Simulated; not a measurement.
1T (CdI2-type) HfSe₂: smallest direct gap on the k points sampled by level of theory

No measured value is used here.

```tsv
level (code)	value (eV)	cell (Å³/atom)
LDA+SOC	1.06	24.98
BLYP	1.52	45.67
PBEsol+SOC	(withheld)	24.98
PBE-D3(BJ)	1.38	24.29
PBE-D4	(withheld)	24.79
rVV10	1.36	25.77
r²SCAN+SOC	1.52	24.98
r²SCAN-D4	1.79	25.71
r²SCAN+rVV10	(withheld)	25.22
HSE06-D3(BJ)	2.06	23.71
r²SCAN0	(withheld)	26.57
Hartree–Fock	8.16	24.98
```

### Question
Complete the blanks.

### Answer

- PBEsol+SOC, value (eV): 1.13
- PBE-D4, value (eV): 1.43
- r²SCAN+rVV10, value (eV): 1.77
- r²SCAN0, value (eV): 3.17

At these levels the smallest gap is indirect and lower: LDA+SOC 0.16, BLYP 0.88, PBEsol+SOC 0.21, PBE-D3(BJ) 0.27, PBE-D4 0.34, rVV10 0.42, r²SCAN+SOC 0.62, r²SCAN-D4 0.85, r²SCAN+rVV10 0.79, HSE06-D3(BJ) 0.81, r²SCAN0 2.17, Hartree–Fock 6.72 eV. Computed values are for a static lattice. Spin–orbit coupling is included only where a level's name says +SOC; with heavier elements it mostly lowers gaps and can invert bands.  BLYP, r²SCAN0: the cell comes from a level without a dispersion term, which matters for the spacing of layers. Under BLYP the layers come apart (c = 10.6 Å, against 6.16 Å in the published cell), so its gap is that of widely spaced layers and its cell is no well-defined equilibrium. LDA+SOC, PBEsol+SOC, r²SCAN+SOC and Hartree–Fock all use the same published cell and atomic positions, held fixed; the other values are at the level's own equilibrium cell. Cutoffs and k meshes differ between the levels. The program's density-functional and Hartree–Fock values are scalar-relativistic unless marked +SOC, with PAW data made under PBE.
